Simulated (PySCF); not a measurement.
C₂H₅, SMILES C[CH2] (connectivity only; charge and spin as stated), charge +1, multiplicity 1. Atoms are numbered in the order given.

```xyz
7

C     -0.0069    -0.7431     0.0000
C     -0.0416     0.6572     0.0000
H     -0.9080    -1.3586     0.0000
H      0.9484    -1.2699     0.0000
H      0.6307     0.9996     0.8234
H     -1.0105     1.1450     0.0000
H      0.6307     0.9996    -0.8234
```
Charge +1, spin multiplicity 1.

Coordinates come from a PBE0-D3(BJ)/def2-TZVP optimisation. A frequency run showed that this geometry is not a minimum. The multiplicity is an assumed one; other spin states were not compared. The isomer is the one that the SMILES or the coordinates give; other isomers of the formula were not compared.

Computed with PBE0/def2-TZVPD (PySCF).

Mulliken values depend strongly on the basis, most of all with diffuse functions as here. ESP charges are fitted to the potential on shells at 1.4 to 2.0 van der Waals radii. Atomic charges (e):

```tsv
atom	meta-Löwdin	ESP fit	Mulliken	IAO
C1	…	0.33	-0.05	0.14
C2	…	-0.39	-0.35	-0.45
H3	…	0.18	0.27	0.25
H4	…	0.15	0.29	0.25
H5	…	0.26	0.29	0.29
H6	…	0.22	0.27	0.23
H7	…	0.26	0.29	0.29
```

Q: Fill in the missing entries. (An estimate is asked for; the answer gives what the named calculation found.)

A: 
- C1, meta-Löwdin: 0.21
- C2, meta-Löwdin: -0.34
- H3, meta-Löwdin: 0.21
- H4, meta-Löwdin: 0.21
- H5, meta-Löwdin: 0.25
- H6, meta-Löwdin: 0.19
- H7, meta-Löwdin: 0.25
